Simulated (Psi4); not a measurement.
# TPSSh/def2-SVP run of C3H5Cl (2-chloropropene)

What is the vertical singlet–triplet gap of C3H5Cl (2-chloropropene) at TPSSh/def2-SVP? 

Program for the calculation: Psi4 1.11.

2 further runs of the same task are left out: 2 set aside as unsound or not needed. Runs told in other sessions of the task aren't counted.

### 1 The molecule

C3H5Cl: 9 atoms, total charge 0, spin state singlet. As SMILES, `C=C(C)Cl`. The shape is that of a PBE0-D4/def2-TZVP optimisation.

Bond lengths: C1–C2 1.323 Å, C2–C3 1.486 Å, C2–Cl4 1.739 Å, C1–H5 1.081 Å, C1–H6 1.083 Å, C3–H7 1.093 Å, C3–H8 1.093 Å, C3–H9 1.091 Å. Some angles: C1–C2–C3 126.4°, C1–C2–Cl4 119.8°, C3–C2–Cl4 113.8°, C2–C1–H5 122.1°, C2–C1–H6 119.5°, C2–C3–H7 110.6°, C2–C3–H8 110.6°, C2–C3–H9 110.3°, H5–C1–H6 118.4°, H7–C3–H8 107.3°.

### 2 Energy and gradient at TPSSh/def2-SVP

Contents of calc.in:

```
memory 2200 MB

molecule mol {
  0 1
  C
  C 1 1.323328
  C 2 1.486309 1 126.4032
  Cl 2 1.739369 1 119.83925 3 -179.99034
  H 1 1.081372 2 122.06635 3 179.99516
  H 1 1.083406 5 118.39229 2 -179.9988
  H 3 1.092879 2 110.61589 1 120.75233
  H 3 1.092896 7 107.28026 2 -120.71536
  H 3 1.090684 7 108.98237 8 -117.85163
  symmetry c1
}

set {
  basis                def2-SVP
  puream               true
  e_convergence        1e-09
  d_convergence        1e-08
  scf_type             pk
  dft_radial_points    99
  dft_spherical_points 590
}

e_tot, wfn = gradient("tpssh", return_wfn=True)
oeprop(wfn, "MULLIKEN_CHARGES", "WIBERG_LOWDIN_INDICES", "LOWDIN_CHARGES", title="TPSSH")
print_variables()
```

Run with:

```
$ psi4 calc.in calc.out -n 1
```

calc.out (excerpt; [...] marks lines left out):

```text
[...]
  Running in c1 symmetry.
[...]
  Nuclear repulsion =  149.772401388844145
[...]
  Multiplicity = 1
[...]
  Nalpha       = 20
  Nbeta        = 20
[...]
    Number of basis functions: 85
[...]
   @RKS iter   1:  -576.95195125117584   -3.23190e-02   9.29939e-03 DIIS/ADIIS
[...]
   @RKS iter  11:  -577.30585195133756   -5.57066e-12   8.03936e-09 DIIS
[...]
    Orbital Energies [Eh]
    ---------------------
    Doubly Occupied:
       1A   -101.346276     2A    -10.182401     3A    -10.139493
       4A    -10.127796     5A     -9.373879     6A     -7.129398
       7A     -7.119271     8A     -7.118638     9A     -0.851640
      10A     -0.737725    11A     -0.681014    12A     -0.524374
      13A     -0.460440    14A     -0.436979    15A     -0.420421
      16A     -0.376314    17A     -0.359280    18A     -0.328521
      19A     -0.288736    20A     -0.240162
[...]
  @RKS Final Energy:  -577.30585195133756
   => Energetics <=
    Nuclear Repulsion Energy =            149.7724013888441448
    One-Electron Energy =               -1089.0484413420560941
    Two-Electron Energy =                 403.8898083949642341
    DFT Exchange-Correlation Energy =     -41.9196203930898790
    Empirical Dispersion Energy =           0.0000000000000000
    VV10 Nonlocal Energy =                  0.0000000000000000
    Total Energy =                       -577.3058519513375586
[...]
 Multipole Moments:
 ------------------------------------------------------------------------------------
     Multipole            Electronic (a.u.)      Nuclear  (a.u.)        Total (a.u.)
 ------------------------------------------------------------------------------------
 L = 1.  Multiply by 2.5417464519 to convert [e a0] to [Debye]
 Dipole X            :         -0.0005435            0.0004809           -0.0000625
 Dipole Y            :          6.7174072           -7.3046439           -0.5872367
 Dipole Z            :          2.2487332           -2.3965764           -0.1478432
 Magnitude           :                                                    0.6055614
[...]
  -Total Gradient:
     Atom            X                  Y                   Z
    ------   -----------------  -----------------  -----------------
       1       -0.000006605023     0.000221866457     0.010760225073
       2       -0.000011479830     0.002098783646    -0.007545483545
       3        0.000011962965     0.001287604462    -0.000696570868
       4        0.000006003125    -0.008848456988    -0.005314983094
       5        0.000004649014    -0.005627096268     0.003739969817
       6       -0.000004265613     0.005434668471     0.003667152446
       7       -0.004875349679     0.000122589106    -0.003754711481
       8        0.004879722464     0.000138329405    -0.003755212899
       9       -0.000004634543     0.005174844219     0.002903697971
[...]
  Mulliken Charges: (a.u.)
   Center  Symbol    Alpha    Beta     Spin     Total
       1     C     3.00104  3.00104  0.00000 -0.00209
       2     C     3.08379  3.08379  0.00000 -0.16757
       3     C     2.95202  2.95202  0.00000  0.09595
       4    CL     8.56468  8.56468  0.00000 -0.12936
       5     H     0.47821  0.47821  0.00000  0.04357
       6     H     0.48259  0.48259  0.00000  0.03482
       7     H     0.47575  0.47575  0.00000  0.04850
       8     H     0.47572  0.47572  0.00000  0.04857
       9     H     0.48620  0.48620  0.00000  0.02760
   Total alpha = 20.00000, Total beta = 20.00000, Total charge =  0.00000
[...]
```

Wall time 44 s (1 thread of AMD EPYC 9R45 (Zen 5), shared host); peak memory 1.2 GiB.

### 3 The triplet at the same level

Contents of c3h5cl.xyz:

```xyz
9
C3H5Cl
C     -0.231310     1.302260    -0.474160
C     -0.190530    -0.019610    -0.427330
C      0.323140    -0.847030     0.695450
Cl    -0.777200    -0.951810    -1.773520
H     -0.621600     1.834610    -1.330690
H      0.135450     1.878140     0.367040
H     -0.459760    -1.507750     1.076110
H      1.148070    -1.480680     0.360190
H      0.673750    -0.208140     1.506920
```

Contents of run_ase.py:

```python
import numpy as np
from ase.calculators.psi4 import Psi4
from ase.io import read

mol = read('c3h5cl.xyz')
calc = Psi4(atoms=mol, method='tpssh', basis='def2-SVP', memory='2200MB', num_threads=1, charge=0, multiplicity=3, label='psi4-calc', reference='uks')
calc.psi4.set_options({'puream': True, 'e_convergence': 1e-09, 'd_convergence': 1e-08, 'scf_type': 'pk', 'dft_radial_points': 99, 'dft_spherical_points': 590, 'maxiter': 100})
mol.calc = calc

forces = mol.get_forces()
print(f'energy: {mol.get_potential_energy():.6f} eV')
print('forces / eV A^-1')
print(np.round(forces, 5))
```

Run with:

```
$ python run_ase.py
```

psi4-calc.dat (excerpt; [...] marks lines left out):

```text
[...]
  Running in c1 symmetry.
[...]
  Nuclear repulsion =  149.772381424033114
[...]
  Multiplicity = 3
[...]
  Nalpha       = 21
  Nbeta        = 19
[...]
    Number of basis functions: 85
[...]
   @UKS iter   1:  -576.50802598691166    4.11606e-01   1.15927e-02 ADIIS/DIIS
[...]
   @UKS iter  15:  -577.15189330768692   -1.13687e-12   2.68560e-09 DIIS
[...]
   @S^2 Observed:                2.009179308E+00
[...]
  @UKS Final Energy:  -577.15189330768692
   => Energetics <=
    Nuclear Repulsion Energy =            149.7723814240331137
    One-Electron Energy =               -1088.7492550065546766
    Two-Electron Energy =                 403.7949737861379162
    DFT Exchange-Correlation Energy =     -41.9699935113032723
    Empirical Dispersion Energy =           0.0000000000000000
    VV10 Nonlocal Energy =                  0.0000000000000000
    Total Energy =                       -577.1518933076869189
  UHF NO Occupations:
  HONO-2 :   19  A 1.9981508
  HONO-1 :   20  A 1.0000000
[...]
 Multipole Moments:
 ------------------------------------------------------------------------------------
     Multipole            Electronic (a.u.)      Nuclear  (a.u.)        Total (a.u.)
 ------------------------------------------------------------------------------------
 L = 1.  Multiply by 2.5417464519 to convert [e a0] to [Debye]
 Dipole X            :         -2.7193715            2.8962868            0.1769153
 Dipole Y            :         -2.5765648            2.7217043            0.1451394
 Dipole Z            :         -6.1795013            6.5806737            0.4011724
 Magnitude           :                                                    0.4618482
[...]
  -Total Gradient:
     Atom            X                  Y                   Z
    ------   -----------------  -----------------  -----------------
       1        0.008416583564    -0.195608650718     0.012315005320
       2       -0.007916447067     0.208088302906    -0.010862807682
       3        0.003930919606    -0.008048707083     0.008527378762
       4        0.000731910501    -0.005656745364     0.001469815157
       5        0.001745555033    -0.005202817337     0.003724972780
       6       -0.001364037228    -0.005343118208    -0.003228846338
       7        0.004955613819     0.007403254514    -0.006223394060
       8       -0.008178656876     0.007202727198    -0.000409223683
       9       -0.002322442949    -0.002837836858    -0.005315263756
[...]
```

On the terminal:

```text
energy: -15705.102963 eV
forces / eV A^-1
[[ -0.4328   10.0586   -0.63326]
 [  0.40708 -10.70033   0.55859]
 [ -0.20214   0.41388  -0.4385 ]
 [ -0.03764   0.29088  -0.07558]
 [ -0.08976   0.26754  -0.19155]
 [  0.07014   0.27475   0.16603]
 [ -0.25483  -0.38069   0.32002]
 [  0.42056  -0.37038   0.02104]
 [  0.11942   0.14593   0.27332]]
```

It took 92 s on 1 thread of AMD EPYC 9R45 (Zen 5), shared host; peak memory 1.2 GiB.

### 4 Results

Level: TPSSh/def2-SVP.

| quantity | value |
| --- | --- |
| singlet: total energy | -577.30585 Eh |
| singlet: dipole moment | 1.54 D |
| singlet: HOMO energy | -6.54 eV |
| singlet: LUMO energy | -0.21 eV |
| singlet: HOMO–LUMO gap | 6.33 eV |
| singlet: largest force on an atom | 0.553 eV/Å |
| triplet: total energy | -577.15189 Eh |
| triplet: dipole moment | 1.17 D |
| triplet: HOMO energy (highest over α and β) | -2.45 eV |
| triplet: ⟨S²⟩ | 2.009 |
| triplet: largest force on an atom | 10.723 eV/Å |
| vertical energy of the triplet above the singlet | 4.189 eV |

What this shows: At this shape the triplet lies 4.19 eV (404 kJ/mol) above the singlet. The largest force (singlet) is 0.55 eV/Å: the shape isn't a stationary point for this species at this level. Mulliken charges (singlet) run from -0.17 on C2 to +0.10 on C3; they depend strongly on the basis.
